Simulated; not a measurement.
Job for the program: R-wB97M-V/def2-TZVPPD on CH2O (SMILES C=O). Files ending in .json are basis or fitting sets from the Basis Set Exchange.

Input:
```yaml
crystal:
  periodic: [false, false, false]
  atoms:
    - {symbol: C, position_ang: [-0.71125908, -0.22275921, 3.08357667]}
    - {symbol: O, position_ang: [0.26033522, -0.12736014, 3.77950468]}
    - {symbol: H, position_ang: [-1.03030176, -1.18913322, 2.64782842]}
    - {symbol: H, position_ang: [-1.34528253, 0.65055817, 2.83641514]}
basis:
  gaussian:
    orbitals: def2-TZVPPD.json
hamiltonian:
  xc: {name: wB97M-V}
scf: {lower_state_search: off}
```

Output:

```
WARN dft: RAYON_NUM_THREADS=1 ignored (pool sized by the plan → 1); use --threads N
Functional definition: wB97M-V
these checks for a lower state are left out or cut short: stability, starts, cluster_reference, orbital_swaps, neighbouring_geometries, increment
integrals: 0.03 GiB planned
476 factors; their error is unknown
integrals: 0.06 GiB planned
151 factors; integrals over basis functions are off by at most 2.4e-5 eV
mean field: 0.34 GiB planned
mean field evaluation 1: about -3113.3377 eV, gradient 3.9e1 eV
mean field evaluation 2: about -3111.4311 eV, gradient 5.3e1 eV
mean field evaluation 4: about -3115.9634 eV, gradient 1.3e0 eV
mean field evaluation 8: about -3115.9658 eV, gradient 4.0e-1 eV
mean field evaluation 16: about -3115.9660 eV, gradient 6.9e-6 eV
mean field -3115.96600626 eV, -114.5096386525 hartree, gradient 6.9e-6 eV, S^2 0.000000; 0 other end points of the search recorded, 0 dependent functions left out
reference -3115.96605312 eV, -114.5096403745 hartree; 8, 8 occupied and 103, 103 virtual orbitals, 476 factors
Total energy: -3115.96605312 eV, -114.5096403745 hartree
Checks for a lower state left out: stability, starts, cluster_reference, orbital_swaps, neighbouring_geometries, increment
```

The run converged.

Cost: about 2.2 core-seconds (a rough figure).
